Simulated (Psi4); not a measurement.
**M06-2X/6-31G(d) (spherical functions) run of C3H4F2 (SMILES C/C(F)=C\F)**

Aim: the vertical ionisation energy of C3H4F2 at M06-2X/6-31G* (spherical functions), from 2 runs. 

The calculation is run with Psi4 1.11.

2 further runs of the same task are left out: 2 set aside as unsound or not needed.

## 1. The molecule

The species is C3H4F2 (9 atoms), meant as a singlet with charge 0. As SMILES, `C/C(F)=C\F`. The shape is that of a PBE0-D4/def2-TZVP optimisation.

Bond lengths: C1–C2 1.476 Å, C2–F3 1.346 Å, C2–C4 1.323 Å, C4–F5 1.339 Å, C1–H6 1.089 Å, C1–H7 1.093 Å, C1–H8 1.093 Å, C4–H9 1.082 Å. Some angles: C1–C2–F3 114.4°, C1–C2–C4 128.4°, F3–C2–C4 117.1°, C2–C4–F5 120.9°, C2–C1–H6 110.3°, C2–C1–H7 110.4°, C2–C1–H8 110.3°, C2–C4–H9 124.5°, F5–C4–H9 114.6°, H6–C1–H7 109.0°.

## 2. The energy at M06-2X/6-31G(d) (spherical functions)

The input, calc.dat:

```
memory 2.2 GB

molecule molecule1 {
  C
  C 1 r2
  F 2 r3 1 a3
  C 2 r4 3 a4 1 d4
  F 4 r5 2 a5 3 d5
  H 1 r6 2 a6 4 d6
  H 1 r7 6 a7 2 d7
  H 1 r8 6 a8 7 d8
  H 4 r9 2 a9 3 d9

  r2 = 1.475545
  r3 = 1.345748
  a3 = 114.44347
  r4 = 1.322829
  a4 = 117.1421
  d4 = -179.99982
  r5 = 1.339409
  a5 = 120.89604
  d5 = -179.99975
  r6 = 1.088903
  a6 = 110.27073
  d6 = 0.06328
  r7 = 1.093322
  a7 = 109.00429
  d7 = 121.28597
  r8 = 1.093431
  a8 = 109.00441
  d8 = 117.43614
  r9 = 1.081599
  a9 = 124.54703
  d9 = 0.00456
  units angstrom
  symmetry c1
}

set {
  basis 6-31G*
  puream true
  e_convergence 1e-09
  d_convergence 1e-08
  scf_type pk
  dft_radial_points 99
  dft_spherical_points 590
}

E = energy("m06-2x")
print_variables()
```

Run with:

```
$ psi4 -i calc.dat -o calc.out -n 1
```

calc.out, shortened:

```text
[...]
  Running in c1 symmetry.
[...]
  Nuclear repulsion =  172.975190495798955
[...]
  Multiplicity = 1
[...]
  Nalpha       = 20
  Nbeta        = 20
[...]
    Number of basis functions: 78
[...]
   @RKS iter   1:  -316.13608695152533   -4.17831e-01   5.80722e-03 ADIIS/DIIS
[...]
   @RKS iter  12:  -316.23796676359376    5.68434e-14   4.61130e-09 DIIS
[...]
    Orbital Energies [Eh]
    ---------------------
    Doubly Occupied:
       1A    -25.257524     2A    -25.255374     3A    -10.628372
       4A    -10.616911     5A    -10.549675     6A     -1.362860
       7A     -1.357817     8A     -0.898506     9A     -0.808547
      10A     -0.681913    11A     -0.625197    12A     -0.603905
      13A     -0.570686    14A     -0.539465    15A     -0.538207
      16A     -0.490660    17A     -0.481631    18A     -0.470583
      19A     -0.431694    20A     -0.298086
[...]
  @RKS Final Energy:  -316.23796676359376
   => Energetics <=
    Nuclear Repulsion Energy =            172.9751904957989552
    One-Electron Energy =                -778.1441176250118588
    Two-Electron Energy =                 307.4945257551869418
    DFT Exchange-Correlation Energy =     -18.5635653895678097
    Empirical Dispersion Energy =           0.0000000000000000
    VV10 Nonlocal Energy =                  0.0000000000000000
    Total Energy =                       -316.2379667635937608
[...]
 Multipole Moments:
 ------------------------------------------------------------------------------------
     Multipole            Electronic (a.u.)      Nuclear  (a.u.)        Total (a.u.)
 ------------------------------------------------------------------------------------
 L = 1.  Multiply by 2.5417464519 to convert [e a0] to [Debye]
 Dipole X            :         -0.0001980            0.0002016            0.0000035
 Dipole Y            :          0.8605433           -0.9207220           -0.0601786
 Dipole Z            :          4.1920428           -4.4237966           -0.2317538
 Magnitude           :                                                    0.2394395
[...]
```

It took 22 s on 1 thread of Intel Xeon 6975P-C (Granite Rapids), shared host; peak memory 1.5 GiB.

## 3. The doublet cation: energy and forces at UM06-2X/6-31G(d) (spherical functions)

The input, job.dat:

```
memory 2200 mb

molecule {
  1 2
  C     -0.083600    -0.905600    -0.707100
  C      0.463600     0.193800     0.110900
  F      1.803900     0.306600     0.067200
  C     -0.190800     1.061800     0.864700
  F     -1.525900     1.018200     0.962800
  H     -1.168900    -0.934100    -0.623300
  H      0.324300    -1.864700    -0.376800
  H      0.189000    -0.770100    -1.757300
  H      0.276900     1.847900     1.441900
  symmetry c1
  no_reorient
  no_com
}

set basis 6-31G*
set reference uks
set puream true
set e_convergence 1e-09
set d_convergence 1e-08
set scf_type pk
set dft_radial_points 99
set dft_spherical_points 590
set maxiter 100

result, w = gradient("m06-2x", return_wfn=True)
oeprop(w, "WIBERG_LOWDIN_INDICES", "DIPOLE", "MULLIKEN_CHARGES")
```

Run with:

```
$ psi4 -n 1 job.dat job.out
```

job.out, shortened:

```text
[...]
  Running in c1 symmetry.
[...]
  Nuclear repulsion =  172.975178843140867
[...]
  Multiplicity = 2
[...]
  Nalpha       = 20
  Nbeta        = 19
[...]
    Number of basis functions: 78
[...]
   @UKS iter   1:  -315.80767232546731   -8.94169e-02   5.21725e-03 ADIIS/DIIS
[...]
   @UKS iter  14:  -315.88684828632626   -9.03810e-12   9.47032e-09 DIIS
[...]
   @S^2 Observed:                7.527277424E-01
[...]
  @UKS Final Energy:  -315.88684828632626
   => Energetics <=
    Nuclear Repulsion Energy =            172.9751788431408670
    One-Electron Energy =                -767.0608892735581321
    Two-Electron Energy =                 296.5579378528619259
    DFT Exchange-Correlation Energy =     -18.3590757087708987
    Empirical Dispersion Energy =           0.0000000000000000
    VV10 Nonlocal Energy =                  0.0000000000000000
    Total Energy =                       -315.8868482863262557
[...]
  -Total Gradient:
     Atom            X                  Y                   Z
    ------   -----------------  -----------------  -----------------
       1        0.011573109542    -0.010508307622    -0.009366873594
       2       -0.087670336054     0.081226356074     0.073158583538
       3        0.051787519148    -0.005095786304    -0.009193920111
       4        0.089763927029    -0.067910852173    -0.062801789300
       5       -0.056316248409     0.004551552415     0.009207604144
       6        0.001973146102     0.000835321641     0.000456404316
       7       -0.004900495907     0.001770016019    -0.001507072893
       8       -0.004477696623    -0.001498043372     0.002551353866
       9       -0.001754652291    -0.003231892886    -0.002393399170
[...]
 Multipole Moments:
 ------------------------------------------------------------------------------------
     Multipole            Electronic (a.u.)      Nuclear  (a.u.)        Total (a.u.)
 ------------------------------------------------------------------------------------
 L = 1.  Multiply by 2.5417464519 to convert [e a0] to [Debye]
 Dipole X            :         -6.0267885            6.1576726            0.1308840
 Dipole Y            :        -22.6960077           23.2477887            0.5517810
 Dipole Z            :        -17.6452301           18.0761753            0.4309452
 Magnitude           :                                                    0.7122546
[...]
```

It took 39 s on 1 thread of Intel Xeon 6975P-C (Granite Rapids), shared host; peak memory 1.5 GiB.

## 4. Results

Level: M06-2X/6-31G* (spherical functions).

| quantity | value |
| --- | --- |
| singlet C3H4F2: total energy | -316.23797 Eh |
| singlet C3H4F2: dipole moment | 0.61 D |
| singlet C3H4F2: HOMO energy | -8.11 eV |
| singlet C3H4F2: LUMO energy | 2.06 eV |
| singlet C3H4F2: HOMO–LUMO gap | 10.17 eV |
| doublet cation: total energy | -315.88685 Eh |
| doublet cation: HOMO energy (highest over α and β) | -16.68 eV |
| doublet cation: LUMO energy (lowest over α and β) | -10.85 eV |
| doublet cation: ⟨S²⟩ | 0.753 |
| doublet cation: largest force on an atom | 7.206 eV/Å |
| vertical ionisation energy (to the doublet cation) | 9.554 eV |

In words: The vertical ionisation energy comes to 9.55 eV (220 kcal/mol). The negative HOMO energy of the first species, 8.11 eV, lies 1.44 eV below that difference. Mulliken charges (doublet cation) run from -0.62 on C1 to +0.51 on C2.
